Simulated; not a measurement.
Input for the program: R-r2SCAN/def2-TZVPPD on C3H8 (SMILES CCC) with ghost functions, monomers drawn apart or pushed together. Files ending in .json are basis or fitting sets from the Basis Set Exchange.

Input:
```yaml
crystal:
  periodic: [false, false, false]
  atoms:
    - {symbol: C, position_ang: [-0.29774764, -1.23495623, 4.92722230]}
    - {symbol: C, position_ang: [-0.01894589, 0.13025998, 5.55069328]}
    - {symbol: C, position_ang: [0.34151735, 1.19207353, 4.51488627]}
    - {symbol: H, position_ang: [-0.52964383, -1.98597019, 5.68425599]}
    - {symbol: H, position_ang: [-1.14924822, -1.18796689, 4.24320901]}
    - {symbol: H, position_ang: [0.57173774, -1.59651218, 4.36894942]}
    - {symbol: H, position_ang: [0.79335767, 0.03903393, 6.27748195]}
    - {symbol: H, position_ang: [-0.89792777, 0.45540865, 6.11440278]}
    - {symbol: H, position_ang: [0.52295318, 2.16177128, 4.98158026]}
    - {symbol: H, position_ang: [1.24852527, 0.91490192, 3.97024292]}
    - {symbol: H, position_ang: [-0.46014447, 1.31706473, 3.78338019]}
basis:
  gaussian:
    orbitals: def2-TZVPPD.json
    ghost_atoms:
      - {symbol: C, position_ang: [0.48432757, 0.24327887, -0.27983338]}
      - {symbol: O, position_ang: [-0.51380241, -0.51807701, 0.38321416]}
      - {symbol: H, position_ang: [0.75164376, 1.14700212, 0.27856529]}
      - {symbol: H, position_ang: [0.06813634, 0.54281199, -1.24073835]}
      - {symbol: H, position_ang: [1.39336548, -0.34016136, -0.46387932]}
      - {symbol: H, position_ang: [-0.17449668, -0.79623419, 1.23979806]}
hamiltonian:
  xc: {name: r2SCAN}
scf: {lower_state_search: off}
```

The log:

```
WARN dft: RAYON_NUM_THREADS=2 ignored (pool sized by the plan → 2); use --threads N
Functional definition: r2SCAN
these checks for a lower state are left out or cut short: stability, starts, cluster_reference, orbital_swaps, neighbouring_geometries, increment
integrals: 0.36 GiB planned
1540 factors; their error is unknown
mean field: 2.82 GiB planned
mean field evaluation 1: about -3228.9263 eV, gradient 7.1e1 eV
mean field evaluation 2: about -3216.9219 eV, gradient 9.6e1 eV
mean field evaluation 4: about -3240.9573 eV, gradient 4.2e0 eV
mean field evaluation 8: about -3241.0010 eV, gradient 5.1e-2 eV
mean field evaluation 16: about -3240.9540 eV, gradient 1.4e-2 eV
mean field -3240.95403037 eV, -119.1028638186 hartree, gradient 6.9e-6 eV, S^2 0.000000; 0 other end points of the search recorded, 0 dependent functions left out
reference -3240.95404379 eV, -119.1028643117 hartree; 13, 13 occupied and 379, 379 virtual orbitals, 1540 factors
Total energy: -3240.95404379 eV, -119.1028643117 hartree
Checks for a lower state left out: stability, starts, cluster_reference, orbital_swaps, neighbouring_geometries, increment
```

The run converged.

Cost: around 5 core-seconds (rough).
